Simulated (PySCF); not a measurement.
Species: C5H7S (doublet state).
SMILES with atom numbers: `[CH2:1]=[C:2]1[CH2:3][CH:4]([S:5])[CH2:6]1` (hydrogens: H7, H8 on C1; H9, H10 on C3; H11 on C4; H12, H13 on C6)

The calculation used UKS B3LYP, pcH-1 on C H S, non-relativistic, mean-field spin-orbit, GIAO (PySCF 2.14.0). Geometry: GFN2-xTB; no solvent, vibrations or thermal averaging. A GFN2-xTB geometry isn't a minimum of the functional, and hyperfine couplings can be far from their values at a DFT geometry, by a factor of two or more for some ions and for spin on atoms past the first row.

Output of the driver script. The program numbers atoms from 0.

```
UKS, coarse grid
  cycle   1  E = -592.82395745  |g| = 2.85e-01
  cycle   2  E = -592.82192951  |g| = 2.84e-01
  cycle   3  E = -592.86405421  |g| = 3.79e-02
  cycle   4  E = -592.86476484  |g| = 1.53e-02
  cycle   5  E = -592.86487778  |g| = 6.03e-03
  cycle   6  E = -592.86489029  |g| = 3.29e-03
  cycle   7  E = -592.86489603  |g| = 7.04e-04
UKS, final grid
  cycle   1  E = -592.86488153  |g| = 1.23e-03
  cycle   2  E = -592.86487951  |g| = 2.35e-03
  cycle   3  E = -592.86488229  |g| = 1.40e-04
  cycle   4  E = -592.86488230  |g| = 2.90e-05
  cycle   5  E = -592.86488230  |g| = 1.88e-05
E = -592.86488230 Eh   <S^2> = 0.7527 (exact 0.7500)
g shifts (ppm)      1          2          3
  rmc          -220       -220       -220
  gc            -15         52         34
  oz_so         146      17787     927799
  total         -88      17619     927615
hyperfine (MHz)  atom isotope    a_iso     a_fc   dipolar eigenvalues
    0   13C       4.29       4.29     -0.52     -0.34      0.86
    1   13C       2.28       2.28     -0.82     -0.73      1.56
    2   13C      12.63      12.63     -2.16     -2.12      4.28
    3   13C     -16.88     -16.88     -3.32     -1.65      4.97
    4   33S      16.06      16.06    -87.67    -86.83    174.49
    5   13C      13.52      13.52     -2.27     -2.22      4.48
    6    1H      -0.09      -0.09     -0.58     -0.51      1.09
    7    1H      -0.13      -0.13     -0.58     -0.51      1.09
    8    1H      -1.31      -1.31     -1.97     -1.49      3.45
    9    1H      -1.53      -1.53     -3.86     -1.84      5.70
   10    1H      98.57      98.57     -5.93     -1.78      7.71
   11    1H      -1.53      -1.53     -3.95     -1.79      5.74
   12    1H      -1.26      -1.26     -2.00     -1.49      3.49
```

Find the weak point of this converged calculation.

The largest g shift is +0.928, past the limit of 0.03 at which the run flags a species of elements up to argon. The orbital-Zeeman/spin–orbit term is second order, a sum of spin–orbit matrix elements over excitation energies, so it grows and becomes less reliable as an excited state comes close; a shift this large should be checked with a method that treats spin–orbit coupling variationally or among several states. The contact and dipolar couplings don't rest on that expansion, but they belong to the state that the SCF found, and a close-lying state with the spin in another orbital would have other couplings; no stability test was run. The run left out the spin–orbit part of the hyperfine coupling.

Where is the spin in this solution (atoms counted from 1)?

The largest Mulliken spin population is on S5 (+0.97). The unrestricted determinant has ⟨S²⟩ = 0.7527 (exact 0.7500), so spin contamination is small. 

Average a_iso over equivalent nuclei, turn it into first-order splittings with g = 2.0023, and give the multiplets for abundant isotopes (0.05 mT or more).

```tsv
nuclei (from 1)	isotope	I	position	a_iso (MHz)	|a| (mT)	splits into
H11	1H	1/2	2 bonds from S5	98.6	3.52	1:1 doublet
H10/H12	1H	1/2	3 bonds from S5	-1.5	0.05	1:2:1 triplet
```

Run time: the PySCF run behind this (13 atoms in its input) took 34 s (wall time) on one thread of Arm Neoverse V2, with a peak memory of 0.83 GiB. The host was shared, so the time is rough.
